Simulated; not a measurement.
## Molecular dynamics of C$_{2}$H$_{7}$B

Input file:

```yaml
crystal:
  periodic: [false, false, false]
  atoms:
    - { symbol: B, position_ang: [-0.000354, -0.085644, -0.075583] }
    - { symbol: H, position_ang: [-0.002888, -0.276762, 1.13552] }
    - { symbol: C, position_ang: [1.382538, 0.092246, -0.789326] }
    - { symbol: H, position_ang: [1.791408, -0.945658, -0.872609] }
    - { symbol: H, position_ang: [1.343436, 0.502853, -1.81838] }
    - { symbol: H, position_ang: [2.134449, 0.641019, -0.186021] }
    - { symbol: C, position_ang: [-1.381085, -0.037189, -0.814072] }
    - { symbol: H, position_ang: [-2.124544, -0.761034, -0.421259] }
    - { symbol: H, position_ang: [-1.804941, 0.966018, -0.559484] }
    - { symbol: H, position_ang: [-1.338019, -0.095948, -1.920285] }
basis:
  gaussian: { orbitals: def2-SVP }
hamiltonian:
  xc: pbe
  dispersion: d4
md:
  timestep: 0.5
  n_steps: 166
  ensemble: nvt_langevin
  temperature: 700.0
  initial_velocities: maxwell_boltzmann
  seed: 8260
  friction: 0.5
```

Command:

```bash
$ dft run input.yaml --threads 2 --pin off --max-ram 3072MiB --backend cpu --events-out ev --progress --plain --runs-dir out
```

It starts from a relaxed structure.

Output, in part (step lines, the closing report, with atoms numbered from 0):

```
md step     0: t =     0.00 fs  T =   630.0 K  F+E_penalty+E_count = -2857.92126574 eV  E_kin = 0.814338 eV  (26 SCF iters)
[... lines left out ...]
Total energy: -2857.14198922 eV, -104.9980314635 hartree
Atom 0 at     0.001913    -0.014642    -0.176777 Å, force     2.394910    -0.613426    -0.059094 eV/Å
Atom 1 at    -0.118243    -0.026079     0.990129 Å, force    -0.052428     0.097285     1.337412 eV/Å
Atom 2 at     1.457345     0.019000    -0.739790 Å, force     0.640351     0.678467     4.748201 eV/Å
Atom 3 at     1.829030    -0.975927    -0.883864 Å, force     0.227702    -1.676862     0.119784 eV/Å
Atom 4 at     1.655661     0.434399    -1.659018 Å, force     0.474254     1.810735    -2.755606 eV/Å
Atom 5 at     2.155791     0.431738     0.144123 Å, force    -0.954988    -0.491974    -1.962648 eV/Å
Atom 6 at    -1.257831    -0.120258    -0.921324 Å, force    -0.496586    -0.813144    -2.036285 eV/Å
Atom 7 at    -1.904743    -0.805872    -0.433785 Å, force    -1.047028    -1.509260     0.690810 eV/Å
Atom 8 at    -1.703112     0.754745    -0.513463 Å, force    -1.110241     2.073941    -0.050013 eV/Å
Atom 9 at    -1.295755    -0.272528    -2.014146 Å, force    -0.075947     0.444239    -0.032561 eV/Å
Dipole moment:    -0.064943    -0.016493    -0.103925 e Å
```

The steps, from the saved trajectory:

```
time (fs)  T (K)  potential energy less start (eV)
      0.0    630                             0.000
      2.5    587                             0.216
      5.0    517                             0.211
      7.5    808                             0.452
     10.0    957                             0.513
     12.5    470                             0.578
     15.0    480                             0.444
     17.5    717                             0.323
     20.0    717                             0.383
     22.5    890                             0.328
     25.0    740                             0.463
     27.5    422                             0.632
     30.0    501                             0.527
     32.5    556                             0.448
     35.0    910                             0.595
     37.5    786                             0.629
     40.0    746                             0.787
     42.5   1015                             1.063
     45.0    520                             1.095
     47.5    917                             1.000
     50.0    625                             0.976
     52.5    596                             0.805
     55.0    799                             0.546
     57.5    657                             0.730
     60.0    783                             0.517
     62.5    613                             0.483
     65.0    587                             0.553
     67.5    983                             0.764
     70.0    748                             1.016
     72.5    906                             0.507
     75.0    480                             0.489
     77.5    694                             0.425
     80.0    544                             0.707
     82.5    612                             0.791
```

All steps were run. A run of 0.083 ps of so small a system gives no equilibrium averages. The friction is so strong that the motion is overdamped, so the time scale means little.

The same pairs are bonded in the first frame and the last. Pairs count as bonded within 1.25 times the sum of covalent radii (0.12 Å more for H–H).

Last frame:

```xyz
10
Properties=species:S:1:pos:R:3
B 0.002 -0.015 -0.177
H -0.118 -0.026 0.990
C 1.457 0.019 -0.740
H 1.829 -0.976 -0.884
H 1.656 0.434 -1.659
H 2.156 0.432 0.144
C -1.258 -0.120 -0.921
H -1.905 -0.806 -0.434
H -1.703 0.755 -0.513
H -1.296 -0.273 -2.014
```

The run took 2.4 min on 2 threads of Arm Neoverse V1, on a shared host, peak memory 0.13 GiB.
